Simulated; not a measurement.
# C₃H₂F−: geometry optimisation

The task: find the minimum of C₃H₂F− nearest to the start.

The runs use an electronic-structure code; RKS PBE0-D4/def2-SVPD.

## Step 1: Where the work starts

SMILES `C=C=[C-]F`, 6 atoms, charge -1, spin multiplicity 1.

Atoms are counted from 1 here; the program's logs count them from 0.

Bond lengths: C1–C2 1.346 Å, C1–H5 1.108 Å, C1–H6 1.108 Å, C2–C3 1.316 Å, C3–F4 1.443 Å. Angles: C2–C1–H5 122.5°, C2–C1–H6 122.3°, H5–C1–H6 115.1°, C1–C2–C3 168.1°, C2–C3–F4 116.5°.

Coordinates:

```xyz
6
C3H2F
C    -0.5307    0.9146   -0.0437
C     0.0298   -0.3072    0.0175
C     0.3204   -1.5893    0.0845
F     1.7216   -1.9336    0.0821
H    -0.7885    1.4046   -1.0037
H    -0.7526    1.5110    0.8633
```

## Step 2: Relaxation

The input, input.yaml:

```yaml
crystal:
  periodic: [false, false, false]
  atoms:
    - { symbol: C, position_ang: [-0.530723, 0.914553, -0.043668] }
    - { symbol: C, position_ang: [0.02984, -0.307164, 0.017466] }
    - { symbol: C, position_ang: [0.320361, -1.589337, 0.08447] }
    - { symbol: F, position_ang: [1.72161, -1.933605, 0.082109] }
    - { symbol: H, position_ang: [-0.788454, 1.404561, -1.003725] }
    - { symbol: H, position_ang: [-0.752634, 1.511003, 0.863338] }
total_charge: -1
basis:
  gaussian: { orbitals: def2-SVPD }
hamiltonian:
  xc: pbe0
  dispersion: d4
output:
  forces: true
relax:
  f_tol: 0.003
  max_steps: 120
```

On the command line:

```console
$ dft run input.yaml --threads 1 --pin off --max-ram 2560MiB --backend cpu --events-out ev --progress --plain --runs-dir out
```

The log of the run:

```text
Warning: RAYON_NUM_THREADS=1 ignored (pool sized by the plan → 1); use --threads N
The last accepted step is kept in <dir> (removed where the run ends without a failure and the disk answers)
Engine: dft, x86_64-unknown-linux-gnu
Functional definition: PBE0
  parameter a = 0.25
  parameter kappa = 0.804
  parameter beta = 0.06672455060314922
  exchange = (1 - a)*pbe_x(kappa = kappa, mu = beta*pi^2/3) + a*exact_x
  correlation = pbe_c(beta = beta)
820 factors; their error is unknown
mean field evaluation 1: about -5843.3622 eV, gradient 4.1e1 eV
mean field evaluation 2: about -5835.7045 eV, gradient 7.1e1 eV
mean field evaluation 4: about -5846.9050 eV, gradient 7.3e0 eV
mean field evaluation 8: about -5847.0378 eV, gradient 4.6e-2 eV
mean field evaluation 16: about -5847.0427 eV, gradient 3.3e-5 eV
mean field -5847.04267209 eV, -214.8748549315 hartree, gradient 3.3e-5 eV, S^2 0.000000; 0 other end points of the search recorded, 0 dependent functions left out
the calculation of the forces begins
reference -5847.04270206 eV, -214.8748560330 hartree; 15, 15 occupied and 84, 84 virtual orbitals, 820 factors
relax step   1: F+E_penalty+E_count = -5847.12294196 eV  Δ(F+E_penalty+E_count) = +0.000e0 eV  max|allowed force component| = 6.346e-1 eV/Å  Δτ_max = 0.0000 Å  (28 SCF iters, accepted)
these checks for a lower state are left out or cut short: starts, cluster_reference, orbital_swaps, neighbouring_geometries, increment
820 factors; their error is unknown
mean field -5847.05359878 eV, -214.8752564800 hartree, gradient 2.2e-5 eV, S^2 0.000000; 0 other end points of the search recorded, 0 dependent functions left out
the calculation of the forces begins
reference -5847.05362847 eV, -214.8752575710 hartree; 15, 15 occupied and 84, 84 virtual orbitals, 820 factors
relax step   2: F+E_penalty+E_count = -5847.13424159 eV  Δ(F+E_penalty+E_count) = -1.130e-2 eV  max|allowed force component| = 3.916e-1 eV/Å  Δτ_max = 0.0332 Å  (33 SCF iters, accepted)
these checks for a lower state are left out or cut short: starts, cluster_reference, orbital_swaps, neighbouring_geometries, increment
820 factors; their error is unknown
mean field -5847.05837589 eV, -214.8754320356 hartree, gradient 2.1e-5 eV, S^2 0.000000; 0 other end points of the search recorded, 0 dependent functions left out
the calculation of the forces begins
reference -5847.05840548 eV, -214.8754331229 hartree; 15, 15 occupied and 84, 84 virtual orbitals, 820 factors
relax step   3: F+E_penalty+E_count = -5847.13919398 eV  Δ(F+E_penalty+E_count) = -4.952e-3 eV  max|allowed force component| = 3.601e-1 eV/Å  Δτ_max = 0.0336 Å  (32 SCF iters, accepted)
these checks for a lower state are left out or cut short: starts, cluster_reference, orbital_swaps, neighbouring_geometries, increment
820 factors; their error is unknown
mean field evaluation 32: about -5847.0414 eV, gradient 3.1e0 eV
mean field -5847.06221101 eV, -214.8755729736 hartree, gradient 2.0e-5 eV, S^2 0.000000; 0 other end points of the search recorded, 0 dependent functions left out
the calculation of the forces begins
reference -5847.06224039 eV, -214.8755740531 hartree; 15, 15 occupied and 84, 84 virtual orbitals, 820 factors
relax step   4: F+E_penalty+E_count = -5847.14298528 eV  Δ(F+E_penalty+E_count) = -3.791e-3 eV  max|allowed force component| = 1.157e-1 eV/Å  Δτ_max = 0.0200 Å  (33 SCF iters, accepted)
these checks for a lower state are left out or cut short: starts, cluster_reference, orbital_swaps, neighbouring_geometries, increment
820 factors; their error is unknown
mean field -5847.06294240 eV, -214.8755998517 hartree, gradient 2.0e-5 eV, S^2 0.000000; 0 other end points of the search recorded, 0 dependent functions left out
the calculation of the forces begins
reference -5847.06297183 eV, -214.8756009332 hartree; 15, 15 occupied and 84, 84 virtual orbitals, 820 factors
relax step   5: F+E_penalty+E_count = -5847.14370861 eV  Δ(F+E_penalty+E_count) = -7.233e-4 eV  max|allowed force component| = 8.528e-2 eV/Å  Δτ_max = 0.0081 Å  (34 SCF iters, accepted)
these checks for a lower state are left out or cut short: starts, cluster_reference, orbital_swaps, neighbouring_geometries, increment
820 factors; their error is unknown
mean field -5847.06308647 eV, -214.8756051459 hartree, gradient 2.0e-5 eV, S^2 0.000000; 0 other end points of the search recorded, 0 dependent functions left out
the calculation of the forces begins
reference -5847.06311590 eV, -214.8756062276 hartree; 15, 15 occupied and 84, 84 virtual orbitals, 820 factors
relax step   6: F+E_penalty+E_count = -5847.14384243 eV  Δ(F+E_penalty+E_count) = -1.338e-4 eV  max|allowed force component| = 4.664e-2 eV/Å  Δτ_max = 0.0042 Å  (35 SCF iters, accepted)
these checks for a lower state are left out or cut short: starts, cluster_reference, orbital_swaps, neighbouring_geometries, increment
820 factors; their error is unknown
mean field -5847.06314643 eV, -214.8756073496 hartree, gradient 1.9e-5 eV, S^2 0.000000; 0 other end points of the search recorded, 0 dependent functions left out
the calculation of the forces begins
reference -5847.06317586 eV, -214.8756084311 hartree; 15, 15 occupied and 84, 84 virtual orbitals, 820 factors
relax step   7: F+E_penalty+E_count = -5847.14390359 eV  Δ(F+E_penalty+E_count) = -6.116e-5 eV  max|allowed force component| = 2.632e-2 eV/Å  Δτ_max = 0.0011 Å  (25 SCF iters, accepted)
these checks for a lower state are left out or cut short: starts, cluster_reference, orbital_swaps, neighbouring_geometries, increment
820 factors; their error is unknown
mean field evaluation 64: about -5847.0632 eV, gradient 2.0e-5 eV
mean field -5847.06319587 eV, -214.8756091664 hartree, gradient 2.0e-5 eV, S^2 0.000000; 0 other end points of the search recorded, 0 dependent functions left out
the calculation of the forces begins
reference -5847.06322529 eV, -214.8756102475 hartree; 15, 15 occupied and 84, 84 virtual orbitals, 820 factors
relax step   8: F+E_penalty+E_count = -5847.14395971 eV  Δ(F+E_penalty+E_count) = -5.611e-5 eV  max|allowed force component| = 1.401e-2 eV/Å  Δτ_max = 0.0025 Å  (35 SCF iters, accepted)
these checks for a lower state are left out or cut short: starts, cluster_reference, orbital_swaps, neighbouring_geometries, increment
820 factors; their error is unknown
mean field -5847.06321170 eV, -214.8756097483 hartree, gradient 2.0e-5 eV, S^2 0.000000; 0 other end points of the search recorded, 0 dependent functions left out
the calculation of the forces begins
reference -5847.06324112 eV, -214.8756108295 hartree; 15, 15 occupied and 84, 84 virtual orbitals, 820 factors
relax step   9: F+E_penalty+E_count = -5847.14398003 eV  Δ(F+E_penalty+E_count) = -2.033e-5 eV  max|allowed force component| = 3.496e-2 eV/Å  Δτ_max = 0.0029 Å  (35 SCF iters, accepted)
these checks for a lower state are left out or cut short: starts, cluster_reference, orbital_swaps, neighbouring_geometries, increment
820 factors; their error is unknown
mean field -5847.06321730 eV, -214.8756099539 hartree, gradient 7.3e-6 eV, S^2 0.000000; 0 other end points of the search recorded, 0 dependent functions left out
the calculation of the forces begins
reference -5847.06324671 eV, -214.8756110349 hartree; 15, 15 occupied and 84, 84 virtual orbitals, 820 factors
relax step  10: F+E_penalty+E_count = -5847.14399163 eV  Δ(F+E_penalty+E_count) = -1.160e-5 eV  max|allowed force component| = 4.311e-3 eV/Å  Δτ_max = 0.0013 Å  (25 SCF iters, accepted)
these checks for a lower state are left out or cut short: starts, cluster_reference, orbital_swaps, neighbouring_geometries, increment
820 factors; their error is unknown
mean field -5847.06321434 eV, -214.8756098452 hartree, gradient 7.4e-6 eV, S^2 0.000000; 0 other end points of the search recorded, 0 dependent functions left out
the calculation of the forces begins
reference -5847.06324376 eV, -214.8756109263 hartree; 15, 15 occupied and 84, 84 virtual orbitals, 820 factors
relax step  11: F+E_penalty+E_count = -5847.14398954 eV  Δ(F+E_penalty+E_count) = +2.095e-6 eV  max|allowed force component| = 4.431e-3 eV/Å  Δτ_max = 0.0011 Å  (25 SCF iters, rejected (line search))
these checks for a lower state are left out or cut short: starts, cluster_reference, orbital_swaps, neighbouring_geometries, increment
820 factors; their error is unknown
mean field -5847.06321656 eV, -214.8756099266 hartree, gradient 5.9e-6 eV, S^2 0.000000; 0 other end points of the search recorded, 0 dependent functions left out
the calculation of the forces begins
reference -5847.06324597 eV, -214.8756110078 hartree; 15, 15 occupied and 84, 84 virtual orbitals, 820 factors
relax step  12: F+E_penalty+E_count = -5847.14399148 eV  Δ(F+E_penalty+E_count) = +1.520e-7 eV  max|allowed force component| = 2.973e-3 eV/Å  Δτ_max = 0.0006 Å  (25 SCF iters, rejected (line search))
these checks for a lower state are left out or cut short: starts, cluster_reference, orbital_swaps, neighbouring_geometries, increment
820 factors; their error is unknown
mean field -5847.06321861 eV, -214.8756100022 hartree, gradient 4.2e-5 eV, S^2 0.000000; 0 other end points of the search recorded, 0 dependent functions left out
the calculation of the forces begins
reference -5847.06324803 eV, -214.8756110833 hartree; 15, 15 occupied and 84, 84 virtual orbitals, 820 factors
relax step  13: F+E_penalty+E_count = -5847.14399274 eV  Δ(F+E_penalty+E_count) = -1.109e-6 eV  max|allowed force component| = 1.380e-3 eV/Å  Δτ_max = 0.0003 Å  (22 SCF iters, accepted)
820 factors; their error is unknown
mean field evaluation 96: about -5847.0632 eV, gradient 4.2e-5 eV
mean field -5847.06321861 eV, -214.8756100022 hartree, gradient 4.2e-5 eV, S^2 0.000000; 1 other end points of the search recorded, 0 dependent functions left out
the calculation of the forces begins
reference -5847.06324803 eV, -214.8756110833 hartree; 15, 15 occupied and 84, 84 virtual orbitals, 820 factors
Total energy: -5847.14402216 eV, -214.8785794778 hartree
Atom 0 at    -0.521045     0.905667    -0.042712 Å, force     0.000788    -0.001380     0.000314 eV/Å
Atom 1 at     0.008788    -0.317367     0.018463 Å, force    -0.000405     0.000682    -0.000579 eV/Å
Atom 2 at     0.317702    -1.586915     0.085767 Å, force     0.000599    -0.000676     0.000803 eV/Å
Atom 3 at     1.700825    -1.887698     0.077812 Å, force    -0.000240    -0.000077    -0.000196 eV/Å
Atom 4 at    -0.770071     1.389262    -0.998245 Å, force    -0.000361     0.001156    -0.000537 eV/Å
Atom 5 at    -0.736199     1.497062     0.858906 Å, force    -0.000381     0.000295     0.000195 eV/Å
Dipole moment:     0.164694     0.462629    -0.029765 e Å
```

Run time: 11 s. Hardware: 1 thread of AMD EPYC 9R45 (Zen 5), shared host; peak memory 0.18 GiB.

Relaxation path:

| step | energy from step 1 (eV) | largest force component (eV/Å) |
| --- | --- | --- |
| 1 | 0.0000 | 0.6346 |
| 2 | -0.0113 | 0.3916 |
| 3 | -0.0163 | 0.3601 |
| 4 | -0.0200 | 0.1157 |
| 5 | -0.0208 | 0.0853 |
| 6 | -0.0209 | 0.0466 |
| 7 | -0.0210 | 0.0263 |
| 8 | -0.0210 | 0.0140 |
| 9 | -0.0210 | 0.0350 |
| 10 | -0.0211 | 0.0043 |
| 11 | -0.0210 | 0.0044 |
| 12 | -0.0210 | 0.0030 |
| 13 | -0.0211 | 0.0014 |

Bond lengths before and after, largest changes first:

| bond | before (Å) | after (Å) | change (Å) |
| --- | --- | --- | --- |
| C3–F4 | 1.443 | 1.415 | -0.027 |
| C1–C2 | 1.346 | 1.334 | -0.011 |
| C1–H5 | 1.108 | 1.100 | -0.009 |
| C1–H6 | 1.108 | 1.100 | -0.008 |
| C2–C3 | 1.316 | 1.308 | -0.008 |

## Step 3: What came out

| quantity | value |
| --- | --- |
| energy gained | 0.0211 eV |
| root mean square move | 0.027 Å |

In words: Bond lengths: C1–C2 1.334 Å, C1–H5 1.100 Å, C1–H6 1.100 Å, C2–C3 1.308 Å, C3–F4 1.415 Å. Angles: C2–C1–H5 122.2°, C2–C1–H6 122.2°, H5–C1–H6 115.6°, C1–C2–C3 170.3°, C2–C3–F4 115.9°. No frequencies were computed here.
